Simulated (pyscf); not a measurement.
Thermochemistry of product channels of H₃C–O–AlH₂ on the singlet surface, in kJ/mol, from ωB97M-D3(BJ)/def2-TZVP energies (ideal gas, 1 atm, RRHO with modes under 100 cm⁻¹ raised to 100, one conformer, R ln 2 for chiral ones without a mode under 150 cm⁻¹). Structures and frequencies: ωB97X-D3(BJ)/def2-SVP in PySCF.

```tsv
products	ΔE	ΔH(298 K)	ΔG(298 K)	ΔG(600 K)
HO–CH₂–AlH₂	…	+131.7	+134.7	+137.0
H₃C–O–Al [singlet] + hydrogen (H₂)	+61.0	+56.5	+25.4	-6.7
methane (CH₄) + O=AlH	+125.9	+125.3	+92.6	+59.9
cyclic CH₃AlO (SMILES [CH2]1[O][AlH]1) + hydrogen (H₂)	+244.1	+224.5	+195.4	+164.5
methanol (H₃C–OH) + AlH [singlet]	…	+250.4	+212.2	+174.2
formaldehyde (H₂C=O) + alane (AlH₃)	+242.0	+219.6	+181.3	+142.7
H₃C–AlH–OH	…	-100.9	-101.3	-102.8
```

Q: Fill in the missing entries.

A: 
- HO–CH₂–AlH₂, ΔE: +135.1
- methanol (H₃C–OH) + AlH [singlet], ΔE: +247.6
- H₃C–AlH–OH, ΔE: -102.4

The channel to H₃C–O–Al [singlet] + H₂ turns favourable between 298 and 1200 K (ΔG from +25.4 kJ/mol to -69.5 kJ/mol).

These are energies of the channels, which say nothing of barriers. O=AlH lies 183.7 kJ/mol over its isomer HO–Al [singlet] (electronic energy, ωB97M-D3(BJ)/def2-TZVP).
